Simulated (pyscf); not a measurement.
## Multi-bond step: `[AsH]=[AsH]` + `[GaH3]` -> `[As]#[As]` + `[H][H]` + `[GaH3]`

Gas phase, singlet surface, charge 0. Bonds broken: As1–H3, As2–H4, Ga5–H6. Bonds formed: H3–H6, H4–Ga5. Single points on ωB97X-D3(BJ)/def2-SVP structures (PySCF, gas phase).

Transition state (Å):

```xyz
8

As     2.0969    -1.0523    -0.6692
As     0.6924     0.3976    -1.3426
H      1.2297    -0.7762     1.1292
H     -0.1046     0.8280     0.2410
Ga    -0.9462    -0.0412     1.4121
H      0.7956    -0.4328     1.8175
H     -1.5696     0.8180     2.5648
H     -1.5389    -1.3678     0.8402
```

One imaginary mode, 618i cm⁻¹; descent along it reached the two sides named, in the forms told below.

```tsv
bond	change	reactant side (Å)	saddle	product side
As1–H3	breaks	1.522	2.016	3.3
As2–H4	breaks	1.544	1.824	3.4
Ga5–H6	breaks	1.573	1.831	2.286
H3–H6	forms	2.562	0.883	0.768
H4–Ga5	forms	2.100	1.684	1.569
```

On the reactant side the descent ends in a complex of GaH₃ with cis-HAs=AsH, while the separated reactant is the trans isomer, so the barriers below also hold the trans–cis energy difference.

Electronic energies relative to the separated reactants (kJ/mol):

| level | barrier | reaction energy | reverse barrier |
|---|---|---|---|
| ωB97X-D3(BJ)/def2-TZVP | 78.7 | +43.6 | 35.1 |
| PBE/def2-TZVP | 42.4 | +32.6 | 9.8 |
| r²SCAN/def2-TZVP | 47.9 | +34.2 | 13.7 |
| B3LYP-D3(BJ)/def2-TZVP | 58.4 | +29.0 | 29.4 |
| PBE0-D3(BJ)/def2-TZVP | 55.9 | +44.4 | 11.5 |
| M06-2X/def2-TZVP | 64.1 | +25.7 | 38.4 |
| ωB97M-D3(BJ)/def2-TZVP | 86.5 | +34.2 | 52.3 |
| HF/def2-TZVP | 168.4 | +30.9 | 137.5 |

With ωB97M-D3(BJ)/def2-TZVP energies and thermal terms (ideal gas, 1 atm, RRHO with modes under 100 cm⁻¹ raised to 100, one conformer, R ln 2 for chiral ones without a mode under 150 cm⁻¹), in kJ/mol:

```tsv
T (K)	ΔH‡	ΔG‡	ΔH	ΔG
298	83.6	124.7	+27.6	-1.7
600	85.8	165.7	+30.0	-32.6
900	89.1	204.9	+29.9	-64.0
1200	92.4	243.1	+28.3	-95.1
```

On the product side the descent ends in a complex (not fully relaxed), 23.4 kJ/mol under the separated species and 58.5 kJ/mol under the saddle at ωB97X-D3(BJ)/def2-TZVP. This is the saddle that the search found; another between the same sides may lie lower. Elements up to Kr have no core potential and no relativistic terms here.
